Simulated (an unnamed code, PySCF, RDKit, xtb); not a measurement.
# Solving CHClSi+, step by step, part 2 of 2

Given the formula CHClSi+ (charge +1, odd number of electrons) and nothing else, which arrangement of the atoms is the most stable in the gas at 1000 K, and what are its properties?

xtb, the unnamed code and PySCF; isolated molecules. The steps go on from the part before.

### 11 Free energies and the winner

Energies in kcal/mol from c700; G adds the thermal terms to the CCSD(T)/def2-TZVP energy. The columns left of the relaxed level are at the tight-binding geometries.

```csv
label,SMILES,spin,GFN2-xTB,HF/STO-3G,r2SCAN-D4/def2-SVP,PBE0-D3(BJ)/pcseg-1,HF/def2-TZVP,MP2/def2-TZVP,CCSD(T)/def2-TZVP,G,share at equilibrium,T1
c700,[Si][CH][Cl] ‡,doublet,0.0,0.0,0.0,0.0,0.0,0.0,0.0,0.0,100.0 %,0.026
c723b,[CH]=[Si+]Cl,doublet,-4.6,47.8,25.4,18.4,-3.7,20.6,16.8,16.7,< 0.1 %,0.050
c024,[SiH+]=[C]Cl,doublet,18.4,68.0,46.8,31.4,33.4,42.6,32.5,30.8,< 0.1 %,0.068
```

‡ marks the bonded skeleton alone, with all bonds drawn single: no Lewis structure was assigned that passes a check against the bond lengths.

Lowest found: c700, `[Si][CH][Cl]` ‡, a doublet of point group Cs. Bond lengths: C1–Cl2 1.677 Å, C1–Si3 1.835 Å, C1–H4 1.098 Å. Angles: Cl2–C1–Si3 115.7°, Cl2–C1–H4 115.3°, Si3–C1–H4 128.9°.

```xyz
4

C    -0.0276   -0.4522   -0.1151
Cl    0.1734   -0.8570   -1.7304
Si    0.9006    1.0235    0.4580
H    -0.6982   -1.1089    0.4538
```

‡ marks the bonded skeleton alone, with all bonds drawn single: no Lewis structure was assigned that passes a check against the bond lengths.

### 12 Density, orbitals and dipole (PBE0/def2-TZVPD)

Input file input.yaml:

```yaml
crystal:
  periodic: [false, false, false]
  atoms:
    - {symbol: C, position_ang: [-0.027626, -0.452220, -0.115118]}
    - {symbol: Cl, position_ang: [0.173393, -0.857024, -1.730423]}
    - {symbol: Si, position_ang: [0.900597, 1.023494, 0.458031]}
    - {symbol: H, position_ang: [-0.698155, -1.108929, 0.453790]}
basis:
  gaussian:
    orbitals: def2-TZVPD
total_charge: 1
magnetization:
  spin_polarized: true
  initial_magnetization: 1
hamiltonian:
  xc: pbe0
output:
  forces: true
  orbitals: {seedname: orbitals}
```

The run is started by

```console
$ dft run input.yaml --threads 1 --pin off --max-ram 2610MiB --events-out events.jsonl --progress --plain --runs-dir runs
```

Standard output, cut to the lines that bear on the results:

```text
Warning: RAYON_NUM_THREADS=1 ignored (pool sized by the plan → 1); use --threads N
Functional definition: PBE0
  name "PBE0"
[...]
829 factors; their error is unknown
[...]
mean field -21434.79856046 eV, -787.7143180688 hartree, gradient 6.7e-5 eV, S^2 0.754573; 2 other end points of the search recorded, 0 dependent functions left out
[...]
reference -21434.79859268 eV, -787.7143192528 hartree; 19, 18 occupied and 116, 117 virtual orbitals, 829 factors
Total energy: -21434.79859268 eV, -787.7143192528 hartree
Atom 0 at    -0.027626    -0.452220    -0.115118 Å, force    -0.031558    -0.054000    -0.028598 eV/Å
Atom 1 at     0.173393    -0.857024    -1.730423 Å, force     0.025014     0.188572     0.372740 eV/Å
Atom 2 at     0.900597     1.023494     0.458031 Å, force    -0.130275    -0.262935    -0.214492 eV/Å
Atom 3 at    -0.698155    -1.108929     0.453790 Å, force     0.136819     0.128364    -0.129650 eV/Å
Dipole moment:     0.085373     0.392253     0.668689 e Å
```

Wall time 8.7 s (1 thread of Intel Xeon Platinum 8259CL at 2.50GHz (Skylake/Cascade Lake), shared host).

### 13 Frequencies after a tight-binding relaxation (GFN2-xTB)

Input file start.xyz:

```xyz
4
c700
C     -0.027626    -0.452220    -0.115118
Cl     0.173393    -0.857024    -1.730423
Si     0.900597     1.023494     0.458031
H     -0.698155    -1.108929     0.453790
```

The run is started by

```console
$ xtb start.xyz --gfn 2 --ohess tight --chrg 1 --uhf 1
```

Standard output, cut to the lines that bear on the results:

```text
* xtb version 6.7.1
[...]
          :  # basis functions                  25          :
[...]
          :  # electrons                        15          :
[...]
          :  Hamiltonian                  GFN2-xTB          :
[...]
          :  net charge                          1          :
          :  unpaired electrons                  1          :
[...]
   *** convergence criteria satisfied after 16 iterations ***
[...]
   *** GEOMETRY OPTIMIZATION CONVERGED AFTER 6 ITERATIONS ***
[...]
   *** convergence criteria satisfied after 3 iterations ***
[...]
         ::                     SUMMARY                     ::
         :::::::::::::::::::::::::::::::::::::::::::::::::::::
         :: total energy              -8.372125971239 Eh    ::
         :: gradient norm              0.000175284077 Eh/a0 ::
         :: HOMO-LUMO gap              1.547961958647 eV    ::
         ::.................................................::
         :: SCC energy                -8.413792873875 Eh    ::
         :: -> isotropic ES            0.109401600434 Eh    ::
         :: -> anisotropic ES         -0.013018253129 Eh    ::
         :: -> anisotropic XC         -0.010887036531 Eh    ::
         :: -> dispersion             -0.002088352358 Eh    ::
         :: repulsion energy           0.041666902635 Eh    ::
         :: add. restraining           0.000000000000 Eh    ::
         :: total charge               1.000000000000 e     ::
         :::::::::::::::::::::::::::::::::::::::::::::::::::::
[...]
         8        1.0000           -0.5835154             -15.8783 (HOMO)
         9                         -0.5266279             -14.3303 (LUMO)
[...]
     #   Z          covCN         q      C6AA      α(0)
     1   6 C        2.697    -0.032    28.781     8.780
     2  17 Cl       0.931     0.179    93.965    14.830
     3  14 Si       0.919     0.667   208.368    31.367
Molecule has the following symmetry elements: (sigma)
It seems to be the Cs point group
     4   1 H        0.924     0.185     1.175     1.695
[...]
          | TOTAL ENERGY               -8.372125971253 Eh   |
          | TOTAL ENTHALPY             -8.352957827531 Eh   |
          | TOTAL FREE ENERGY          -8.384449574913 Eh   |
          | GRADIENT NORM               0.000175918783 Eh/α |
[...]
```

### 14 Electronic excitations (TD-CAM-B3LYP/def2-SVPD)

Input file calc.py:

```python
from pyscf import gto, dft, tdscf

molecule = gto.M(
    atom=[
    ('C', (-0.027626, -0.452220, -0.115118)),
    ('Cl', (0.173393, -0.857024, -1.730423)),
    ('Si', (0.900597, 1.023494, 0.458031)),
    ('H', (-0.698155, -1.108929, 0.453790)),
],
    basis='def2-svpd',
    spin=1,
    charge=1,
    verbose=3,
    max_memory=1860,
)

mf = dft.UKS(molecule)
mf.xc = 'cam-b3lyp'
mf = mf.density_fit(auxbasis='def2-universal-jkfit')
mf.max_cycle = 100
mf.grids.level = 2
mf.kernel()
if not mf.converged:
    mf = mf.newton().run(mf.mo_coeff, mf.mo_occ)

e_tot = mf.e_tot
print('E(%s) = %.9f' % ('CAM-B3LYP', e_tot))

td = mf.TDA()
td.nstates = 5
td.kernel()
td.analyze()
roots = td.e * 27.211386
osc = td.oscillator_strength()
print('state   eV      nm      f')
for i, (w, f) in enumerate(zip(roots, osc), 1):
    print('%3d %9.4f %8.1f %9.5f' % (i, w, 1239.842 / w, f))
```

The run is started by

```console
$ OMP_NUM_THREADS=1 python calc.py
```

Standard output:

```text
WARN: HOMO -0.207236627606114 >= LUMO -0.207236627606114

converged SCF energy = -787.732413127734  <S^2> = 0.75347754  2S+1 = 2.0034745
E(CAM-B3LYP) = -787.732413128
Excitation energies (eV)
[2.00143961 2.17522598 2.48018936 3.49134087 3.68737578]

** Excitation energies and oscillator strengths **
state   eV      nm      f
  1    2.0014    619.5   0.00189
  2    2.1752    570.0   0.00014
  3    2.4802    499.9   0.00002
  4    3.4913    355.1   0.00023
  5    3.6874    336.2   0.07287
```

The roots found:

```csv
excited state,energy (eV),strength
1,2.001,0.0019
2,2.175,0.0001
3,2.480,0.0000
4,3.491,0.0002
5,3.687,0.0729
```

### 15 One electron fewer at the same geometry (PBE0/def2-TZVPD)

Changes to input.yaml since step 12:

```diff
@@ -8,12 +8,4 @@
 basis:
-  gaussian:
-    orbitals: def2-TZVPD
-total_charge: 1
-magnetization:
-  spin_polarized: true
-  initial_magnetization: 1
-hamiltonian:
-  xc: pbe0
-output:
-  forces: true
-  orbitals: {seedname: orbitals}
+  gaussian: {orbitals: def2-TZVPD}
+total_charge: 2
+hamiltonian: {xc: pbe0}
```

The run is started by

```console
$ dft run input.yaml --threads 1 --pin off --max-ram 2610MiB --events-out events.jsonl --progress --plain --runs-dir runs
```

Standard output, cut to the lines that bear on the results:

```text
Warning: RAYON_NUM_THREADS=1 ignored (pool sized by the plan → 1); use --threads N
[... 7 set-up lines as earlier in the session ...]
829 factors; their error is unknown
mean field evaluation 1: about -21379.9000 eV, gradient 1.0e2 eV
mean field evaluation 2: about -21129.9835 eV, gradient 2.7e2 eV
mean field evaluation 4: about -21389.3213 eV, gradient 9.6e1 eV
mean field evaluation 8: about -21419.1770 eV, gradient 3.0e-1 eV
mean field evaluation 16: about -21419.2046 eV, gradient 5.1e-5 eV
mean field -21419.20459125 eV, -787.1412502702 hartree, gradient 5.1e-5 eV, S^2 0.000000; 0 other end points of the search recorded, 0 dependent functions left out
reference -21419.20461533 eV, -787.1412511551 hartree; 18, 18 occupied and 117, 117 virtual orbitals, 829 factors
Total energy: -21419.20461533 eV, -787.1412511551 hartree
```

It took 3 s on 1 thread of Intel Xeon Platinum 8259CL at 2.50GHz (Skylake/Cascade Lake), shared host.

Difference from the parent: 15.59 eV. Only this spin of the product was run; a higher spin can lie lower.

### 16 One electron more at the same geometry (PBE0/def2-TZVPD)

Input file input.yaml:

```yaml
crystal:
  periodic: [false, false, false]
  atoms:
    - symbol: C
      position_ang: [-0.027626, -0.452220, -0.115118]
    - symbol: Cl
      position_ang: [0.173393, -0.857024, -1.730423]
    - symbol: Si
      position_ang: [0.900597, 1.023494, 0.458031]
    - symbol: H
      position_ang: [-0.698155, -1.108929, 0.453790]
basis:
  gaussian:
    orbitals: def2-TZVPD
hamiltonian:
  xc: {name: PBE0}
scf:
  lower_state_search: "off"
```

The run is started by

```console
$ dft run input.yaml --threads 1 --pin off --max-ram 2610MiB --events-out events.jsonl --progress --plain --runs-dir runs
```

Standard output, cut to the lines that bear on the results:

```text
Warning: RAYON_NUM_THREADS=1 ignored (pool sized by the plan → 1); use --threads N
[... 2 set-up lines as earlier in the session ...]
[...]
829 factors; their error is unknown
[...]
mean field -21442.86973988 eV, -788.0109284414 hartree, gradient 3.3e-6 eV, S^2 0.000000; 0 other end points of the search recorded, 0 dependent functions left out
reference -21442.86977555 eV, -788.0109297524 hartree; 19, 19 occupied and 116, 116 virtual orbitals, 829 factors
Total energy: -21442.86977555 eV, -788.0109297524 hartree
Checks for a lower state left out: stability, starts, cluster_reference, orbital_swaps, neighbouring_geometries, increment
```

It took 2.3 s on 1 thread of Intel Xeon Platinum 8259CL at 2.50GHz (Skylake/Cascade Lake), shared host.

Parent less the species with the added electron: 8.07 eV.

### 17 The quartet at the same geometry (PBE0/def2-TZVPD)

Changes to input.yaml since step 16:

```diff
@@ -12,7 +12,5 @@
 basis:
-  gaussian:
-    orbitals: def2-TZVPD
-hamiltonian:
-  xc: {name: PBE0}
-scf:
-  lower_state_search: "off"
+  gaussian: {orbitals: def2-TZVPD}
+hamiltonian: {xc: {name: PBE0}}
+magnetization: {spin_polarized: true, initial_magnetization: 3}
+total_charge: 1
```

The run is started by

```console
$ dft run input.yaml --threads 1 --pin off --max-ram 2610MiB --events-out events.jsonl --progress --plain --runs-dir runs
```

Standard output, cut to the lines that bear on the results:

```text
Warning: RAYON_NUM_THREADS=1 ignored (pool sized by the plan → 1); use --threads N
[... 7 set-up lines as earlier in the session ...]
829 factors; their error is unknown
mean field evaluation 1: about -21416.0791 eV, gradient 5.2e1 eV
mean field evaluation 2: about -21333.5952 eV, gradient 1.1e2 eV
mean field evaluation 4: about -21428.6241 eV, gradient 2.5e1 eV
mean field evaluation 8: about -21432.5176 eV, gradient 3.5e-1 eV
mean field evaluation 16: about -21432.5517 eV, gradient 1.6e-3 eV
mean field -21432.55173900 eV, -787.6317489030 hartree, gradient 2.9e-5 eV, S^2 3.755547; 2 other end points of the search recorded, 0 dependent functions left out
reference -21432.55177331 eV, -787.6317501638 hartree; 20, 17 occupied and 115, 118 virtual orbitals, 829 factors
Total energy: -21432.55177331 eV, -787.6317501638 hartree
```

It took 7.8 s on 1 thread of Intel Xeon Platinum 8259CL at 2.50GHz (Skylake/Cascade Lake), shared host.

It lies 2.25 eV above the doublet.

### 18 Stability of the SCF solution (PBE0/def2-SVP)

Input file job.py:

```python
# CHClSi
from pyscf import gto, dft

mol = gto.M(
    atom=[
    ('C', (-0.027626, -0.452220, -0.115118)),
    ('Cl', (0.173393, -0.857024, -1.730423)),
    ('Si', (0.900597, 1.023494, 0.458031)),
    ('H', (-0.698155, -1.108929, 0.453790)),
],
    max_memory=1860,
    spin=1,
    charge=1,
    verbose=3,
    basis='def2-svp',
)

mf = dft.UKS(mol, xc='pbe0')
mf = mf.density_fit(auxbasis='def2-universal-jkfit')
mf.max_cycle = 100
mf.grids.level = 3
mf.kernel()
if not mf.converged:
    mf = mf.newton().run(mf.mo_coeff, mf.mo_occ)

e_final = mf.e_tot
print('E(%s) = %.9f' % ('PBE0', e_final))
mo_i, mo_e, stable_i, stable_e = mf.stability(internal=True, external=True, return_status=True)
print('stable: internal', stable_i, 'external', stable_e)
```

The run is started by

```console
$ OMP_NUM_THREADS=1 python job.py
```

Standard output:

```text
WARN: HOMO -0.21689155370155 >= LUMO -0.21689155370155

converged SCF energy = -787.409732493196  <S^2> = 0.75346442  2S+1 = 2.0034614
E(PBE0) = -787.409732493
<class 'pyscf.df.df_jk.DFUKS'> wavefunction is stable in the internal stability analysis
<class 'pyscf.df.df_jk.DFUKS'> wavefunction is stable in the real -> complex stability analysis
<class 'pyscf.df.df_jk.DFUKS'> wavefunction has an UHF/UKS -> GHF/GKS instability
stable: internal True external False
```

The stability test raises a flag; for an open shell a flag towards a general spinor solution can be the free rotation of the spin.

### 19 Summary of results

The summary covers parts 1 to 2.

| quantity | value |
| --- | --- |
| lowest structure found | [Si][CH][Cl] ‡, doublet, Cs |
| next finalist | [CH]=[Si+]Cl, doublet, 16.7 kcal/mol higher in G |
| share at equilibrium, among the finalists | 100.0 % |
| funnel | 20 starts, 4 minima at GFN2-xTB, 4 screening runs, 3 relaxed, 3 ranked |
| harmonic wavenumbers, lowest and highest (PBE0-D3(BJ)/pcseg-1) | 66 and 3159 cm⁻¹ |
| rotational constants, same geometry | 1.377, 0.1214, 0.1116 cm⁻¹ |
| HOMO energy (highest over α and β) (PBE0/def2-TZVPD) | -13.26 eV |
| LUMO energy (lowest over α and β) (PBE0/def2-TZVPD) | -10.15 eV |
| lowest excitation (TD-CAM-B3LYP/def2-SVPD) | 2.00 eV (f = 0.002) |
| strongest of the states computed, same level | 3.69 eV (f = 0.073) |
| vertical ionisation energy (to the singlet ion of charge +2) | 15.59 eV |
| vertical recombination energy (electron added) | 8.07 eV |
| vertical quartet less doublet | +2.25 eV |

In words: The lowest structure found is `[Si][CH][Cl]` ‡. It came from a random start; the drawn patterns missed it. Among the finalists first place is clear (16.7 kcal/mol); structures outside the list aren't covered. HF/STO-3G, r2SCAN-D4/def2-SVP, PBE0-D3(BJ)/pcseg-1 and MP2/def2-TZVP already put its bonding pattern lowest among the structures in one piece; GFN2-xTB and HF/def2-TZVP favour the doublet [CH]=[Si+]Cl. A large T1 diagnostic among the finalists warns that one reference determinant may not suffice. It concerns: the finalist [CH]=[Si+]Cl (doublet); the finalist [SiH+]=[C]Cl (doublet). The stability test raises a flag; for an open shell a flag towards a general spinor solution can be the free rotation of the spin. The search is not exhaustive (a finite list of starts, one conformer a finalist), so a lower isomer can't be ruled out.

‡ marks the bonded skeleton alone, with all bonds drawn single: no Lewis structure was assigned that passes a check against the bond lengths.
